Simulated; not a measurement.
Input for the program: R-wB97M-V/def2-TZVPPD on C3H4 (SMILES C=C=C) with ghost functions, monomers drawn apart or pushed together. Files ending in .json are basis or fitting sets from the Basis Set Exchange.

Input:
```yaml
crystal:
  periodic: [false, false, false]
  atoms:
    - {symbol: C, position_ang: [-0.19840745, -2.03646657, 4.20926304]}
    - {symbol: C, position_ang: [-0.21495461, -0.84818080, 4.73635897]}
    - {symbol: C, position_ang: [-0.23029256, 0.34408112, 5.25379520]}
    - {symbol: H, position_ang: [-1.10942366, -2.51299382, 3.86587132]}
    - {symbol: H, position_ang: [0.72702098, -2.58918640, 4.09520141]}
    - {symbol: H, position_ang: [-0.11641765, 1.22650438, 4.63421512]}
    - {symbol: H, position_ang: [-0.35718712, 0.49478375, 6.31959038]}
basis:
  gaussian:
    orbitals: def2-TZVPPD.json
    ghost_atoms:
      - {symbol: N, position_ang: [0.30354768, 1.69793685, 0.84836188]}
      - {symbol: N, position_ang: [0.31512451, 0.74417632, 0.31923992]}
hamiltonian:
  xc: {name: wB97M-V}
scf: {lower_state_search: off}
```

The head of its log:

```
WARN dft: RAYON_NUM_THREADS=2 ignored (pool sized by the plan → 2); use --threads N
Functional definition: wB97M-V
these checks for a lower state are left out or cut short: stability, starts, cluster_reference, orbital_swaps, neighbouring_geometries, increment
integrals: 0.18 GiB planned
1112 factors; their error is unknown
integrals: 0.21 GiB planned
317 factors; integrals over basis functions are off by at most 4.1e-5 eV
mean field: 1.58 GiB planned
mean field evaluation 1: about -3170.8931 eV, gradient 3.6e1 eV
mean field evaluation 2: about -3172.8839 eV, gradient 2.2e1 eV
```

### Question
Give the final energy of this run.

### Answer
-116.6406 hartree.
